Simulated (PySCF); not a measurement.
Isomers of C4H8O, one GFN2-xTB conformer each. Single-point energies are computed at PBE0/pcSseg-1 (PySCF, gas phase, no added dispersion term), electronic only.

| SMILES | GFN2-xTB relative energy (kcal/mol) |
| --- | --- |
| CC(C)C=O | 12.8 |
| OC1CCC1 | 12.8 |
| C=COCC | 21.0 |
| CCCC=O | 13.6 |
| C=CCOC | 29.7 |
| C[C@@H]1O[C@H]1C | 12.5 |
| C1CCOC1 | 0.0 |
| CCC(C)=O | 5.9 |

Conformers: `[CH3:1][CH:2]([CH3:3])[CH:4]=[O:5]` with C1–C2–C4–O5 122°; `[OH:1][CH:2]1[CH2:3][CH2:4][CH2:5]1` with H–O1–C2–C3 68°, O1–C2–C3–C4 128°, C2–C3–C4–C5 -12°, C3–C4–C5–C2 12°, O1–C2–C5–C4 -132°; `[CH2:1]=[CH:2][O:3][CH2:4][CH3:5]` with C1–C2–O3–C4 0°, C2–O3–C4–C5 180°; `[CH3:1][CH2:2][CH2:3][CH:4]=[O:5]` with C1–C2–C3–C4 180°, C2–C3–C4–O5 0°; `[CH2:1]=[CH:2][CH2:3][O:4][CH3:5]` with C1–C2–C3–O4 -130°, C2–C3–O4–C5 69°; `[CH2:1]1[CH2:2][CH2:3][O:4][CH2:5]1` with C5–C1–C2–C3 36°, C1–C2–C3–O4 -31°, C2–C3–O4–C5 12°, C3–O4–C5–C1 12°; `[CH3:1][CH2:2][C:3]([CH3:4])=[O:5]` with C1–C2–C3–C4 169°.

Q: What does PBE0/pcSseg-1 give for the same structures?

A: 
| SMILES | PBE0/pcSseg-1 E (Eh) | PBE0/pcSseg-1 (kcal/mol) | GFN2-xTB (kcal/mol) | point group |
| --- | --- | --- | --- | --- |
| CCC(C)=O | -232.16755 | 0.0 | 5.9 | C1 |
| CCCC=O | -232.15582 | 7.4 | 13.6 | Cs |
| CC(C)C=O | -232.15497 | 7.9 | 12.8 | near Cs |
| C1CCOC1 | -232.14966 | 11.2 | 0.0 | C2 |
| OC1CCC1 | -232.13119 | 22.8 | 12.8 | – |
| C[C@@H]1O[C@H]1C | -232.13045 | 23.3 | 12.5 | C2 |
| C=COCC | -232.12895 | 24.2 | 21.0 | Cs |
| C=CCOC | -232.11392 | 33.6 | 29.7 | C1 |

GFN2-xTB puts C1CCOC1 lowest instead; measured from each level's own lowest isomer, the values differ by up to 11.2 kcal/mol (C1CCOC1: 0.0 against 11.2). As drawn, the lowest has a C=O bond, which the highest lacks; the highest has a C=C bond outside aromatic rings, which the lowest lacks. Neighbours under 2.5 kcal/mol apart (CCCC=O and CC(C)C=O; OC1CCC1 and C[C@@H]1O[C@H]1C; C[C@@H]1O[C@H]1C and C=COCC) can change places with a better method, another conformer or zero-point energy.

Q: Which frontier levels, dipoles and rotational constants go with these structures?

A: 
```csv
SMILES,"HOMO (eV, PBE0/pcSseg-1)",LUMO (eV),dipole (D),"A, B, C (MHz)"
CCC(C)=O,-7.21,-0.24,2.85,"9426, 3672, 2791"
CCCC=O,-7.39,-0.49,2.64,"15125, 2593, 2308"
CC(C)C=O,-7.28,-0.56,2.90,"7804, 3757, 2844"
C1CCOC1,-6.96,1.37,1.86,"7198, 7015, 4036"
OC1CCC1,-7.44,1.38,1.54,"9966, 4452, 3518"
C[C@@H]1O[C@H]1C,-7.64,1.79,1.98,"12257, 3458, 3102"
C=COCC,-6.70,1.07,1.02,"16875, 2790, 2468"
C=CCOC,-7.41,0.13,1.27,"11057, 3100, 2730"
```

Time and hardware: 8 timed runs behind this (PBE0/pcSseg-1 NMR shielding; inputs of 13 atoms) took 5.4 to 21 s of wall time each (median 11 s), on one thread (processor not recorded).
